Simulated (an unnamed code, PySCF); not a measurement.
System: sum formula H₃BPO₂, net charge 0, doublet state. It need not be the lowest isomer of its formula. SMILES: OB(O)[PH]
Coordinates optimised at B3LYP-D3(BJ)/def2-TZVP (unnamed code):
```
B
O 1 1.3618
H 2 0.9599 1 113.99
O 1 1.3634 2 115.61 3 180.00
H 4 0.9606 1 114.69 2 180.00
P 1 1.9614 2 124.83 3 0.00
H 6 1.4239 1 96.03 2 0.00
```
Charge 0, spin multiplicity 2.


Quantity: enthalpy of formation at 298 K (from the atomisation energy, B3LYP-D3(BJ)/def2-TZVP harmonic zero-point and thermal terms from PySCF, and the atoms' enthalpies of formation in the G2/97 table, which holds older values for B and Si; no spin-orbit terms, and no core term in the frozen-core levels), in kcal/mol. Correlated levels leave the core frozen unless marked. Open shells are spin-unrestricted. Spin-orbit coupling is left out. No relativistic terms. The coupled-cluster limit lacks core correlation, which all-electron functionals hold. Basis-set limits of correlation are two-point, X^-3; Hartree-Fock from the larger set.

```
level                                                program  enthalpy of formation at 298 K (kcal/mol)  minus last row
--------------------------------------------  --------------  -----------------------------------------  --------------
HF/cc-pV(Q+d)Z                                       unnamed                                       66.5           184.8
BLYP-D4/def2-TZVPD                           unnamed + dftd4                                     -123.8            -5.5
B97M-V/def2-TZVPD                                    unnamed                                     -123.8            -5.5
PBE0/def2-TZVPD                                      unnamed                                     -115.6             2.7
HSE06/def2-TZVPD                                     unnamed                                     -116.5             1.8
CAM-B3LYP-D3(BJ)/def2-TZVPD                  unnamed + dftd3                                     -123.6            -5.3
LC-wPBE-D3(BJ)/def2-TZVPD                    unnamed + dftd3                                     -119.6            -1.3
wB97M-V/def2-TZVPD                                   unnamed                                     -122.6            -4.3
B2GP-PLYP-D3(BJ)/def2-TZVPD                  unnamed + dftd3                                     -110.7             7.6
SCS-MP2/6-31G*                                       unnamed                                      -54.9            63.4
SCS-MP2/aug-cc-pV(T+d)Z                              unnamed                                     -112.6             5.7
CCSD/6-31G                                           unnamed                                       25.2           143.5
CCSD(T)/6-31G                                        unnamed                                       21.0           139.3
CCSD(T)/aug-cc-pV(T+d)Z                              unnamed                                     -101.8            16.5
CCSD(T)/CBS(aug-cc-pV(T+d)Z,aug-cc-pV(Q+d)Z)         unnamed                                     -118.3             0.0
```
